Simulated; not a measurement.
Cost and result for the atomization energy of `C=C=NCS` (10 atoms, 9 bonds).

```xyz
10

C     0.949   -0.595   -1.999
C     0.142   -0.170   -1.064
N    -0.667    0.209   -0.243
C    -0.282    0.669    1.076
S    -0.688   -0.529    2.365
H     1.354    0.094   -2.727
H     1.216   -1.642   -2.051
H     0.796    0.832    1.166
H    -0.801    1.605    1.277
H    -2.020   -0.473    2.200
```

The species carries charge 0 and has multiplicity 1. The structure was optimised at the PBE0-D4/def2-TZVP level. It is one conformer, not always the lowest. Program: an electronic-structure code. All runs use 4 threads of an Arm Neoverse V1 on a shared host. Times are those of one run each, without the atoms' runs, and a repeat can differ threefold. Electronic energies, without spin–orbit coupling; frozen cores. CCSD(T)/CBS adds CCSD(T) − MP2 in def2-TZVPP to the MP2 limit, and its time is that of the two runs behind it. T1 = 0.013. B3LYP takes the VWN-RPA correlation (the form of Gaussian; ORCA's B3LYP/G).

CCSD(T)/CBS is a level of theory with its own doubt, some kJ/mol a heavy atom from the limit and from the frozen cores, so smaller differences don't rank the functionals.

```csv
level,functions,wall time,atomization (kcal/mol),difference from CCSD(T)/CBS,per bond
PBE-D4/def2-TZVPP (with forces),236,2.8 s,974.4,42.1,4.7
PBE0-D4/def2-TZVPP,236,3.1 s,947.6,15.3,1.7
r2SCAN-D4/def2-TZVPP (with forces),236,4 s,940.8,8.5,0.9
B3LYP-D4/def2-TZVPP (with forces),236,5.5 s,941.2,8.9,1.0
B2PLYP/def2-TZVPP,236,6 s,928.6,-3.7,-0.4
ωB97X-V/def2-TZVPP,236,7.5 s,938.9,6.6,0.7
ωB97M-V/def2-TZVPP (with forces),236,11 s,941.5,9.2,1.0
MP2/def2-QZVPP,448,32 s,941.1,8.8,1.0
CCSD(T)/def2-TZVPP,236,100 s,905.4,-26.9,-3.0
CCSD(T)/CBS(def2),–,2.3 min,932.3,0.0,0.0
```

From PBE to PBE0 (25 % exact exchange), in def2-TZVPP and without D4, the atomization energy moves by −26.1 kcal/mol: exact exchange takes away binding that semilocal exchange gives to molecules. In def2-TZVPP, CCSD(T) changes the Hartree–Fock value by +259.3 kcal/mol (the triples alone add +19.2 kcal/mol) and MP2 changes it by +279.1 kcal/mol; breaking electron pairs costs correlation energy, which Hartree–Fock lacks. The D4 term adds +7.4 kcal/mol with B3LYP and +3.9 kcal/mol with PBE0; it sums over pairs of atoms, weighted by their polarisabilities, and B3LYP, whose exchange is more repulsive, gets the larger term.
